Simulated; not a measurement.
Job for the program: R-CCSD(T)/cc-pV(T+d)Z on AlH3 (SMILES [AlH3]), a point of a bond scan (R = 1.580 Å). Files ending in .json are basis or fitting sets from the Basis Set Exchange.

Input:
```yaml
crystal:
  periodic: [false, false, false]
  atoms:
    - {symbol: Al, position_ang: [0.00000000, 0.00000000, -0.00000000]}
    - {symbol: H, position_ang: [1.57334852, -0.14615090, -0.00157625]}
    - {symbol: H, position_ang: [-0.91324451, -1.28948502, 0.00099481]}
    - {symbol: H, position_ang: [-0.66010401, 1.43563592, 0.00058143]}
basis:
  gaussian:
    orbitals: cc-pV_T+d_Z.json
    pivot_positions_ang: [[0.00000000, 0.00000000, -0.00000000], [1.57334852, -0.14615090, -0.00157625], [-0.91324451, -1.28948502, 0.00099481], [-0.66010401, 1.43563592, 0.00058143]]
magnetization: {spin_polarized: false}
correlation: {method: ccsd_t, electrons: outside_noble_gas}
scf: {lower_state_search: off}
output: {orbitals: {seedname: ./end}}
```

Predict the final total energy.

-243.7650 hartree (reference determinant -243.6460, T1 diagnostic 0.008).
